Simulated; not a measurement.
**LO phonon frequency at X of rock-salt BaO at several levels of theory**

No measured value is used here.

Task: Put these levels in order of the LO phonon frequency at X that they give for rock-salt BaO, smallest first: B3LYP (VWN-RPA form), HSE06, LDA, PBE.

Result: LDA (155 cm⁻¹), PBE (187 cm⁻¹), HSE06 (199 cm⁻¹), B3LYP (VWN-RPA form) (212 cm⁻¹)

Unless a cell is named, each level is at its own relaxed cell (LDA 20.06, PBE 21.65, B3LYP (VWN-RPA form) 21.95, HSE06 21.16 Å³/atom).

Each level is taken at its own relaxed cell. The program's density-functional and Hartree–Fock values are scalar-relativistic unless marked +SOC, with PAW data made under PBE.
